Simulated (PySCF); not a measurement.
Gas-phase reaction: 2 HCOOH + C₂H₄ = 2 CH₃COOH

Method: PySCF energies plus ideal-gas RRHO corrections (1 bar). The comparison is the NASA 1993 polynomial table, which mixes measured and estimated data. † marks an energy on the PBE0/def2-TZVP geometry and frequencies; other levels use their own. MP2 freezes the core. 6-31G* has spherical d functions here. All species are closed-shell singlets. B3LYP is the form with VWN-RPA correlation. MP2 isn't extrapolated to the basis-set limit; its ΔH°(298 K) is -170.2 kJ in def2-SVP and -163.4 kJ in def2-TZVPP. The harmonic model lacks anharmonicity and excited electronic states, which grow with temperature; levels with a mode under 35 cm⁻¹ are left out. Internal rotation in HCOOH, CH₃COOH is treated as a harmonic vibration of one conformer, which makes the entropy rough.

```csv
level,"ΔH°(298 K), kJ",minus table,"ΔG°(2500 K), kJ"
table,-159.9,-,210.4
B3LYP/6-31G*,-162.3,-2.4,150.1
MP2/def2-TZVPP†,-163.4,-3.5,147.2
PBE/def2-TZVP†,-158.1,1.8,152.5
PBE0/def2-QZVP†,-171.9,-12.0,138.8
PBE0/def2-SVP†,-187.0,-27.1,123.7
r2SCAN/def2-TZVP†,-171.8,-11.9,138.9
LDA/def2-TZVP†,-209.0,-49.1,101.7
ωB97M-V/def2-TZVP†,-165.6,-5.7,145.1
ωB97X-V/def2-TZVP†,-174.2,-14.3,136.4
```
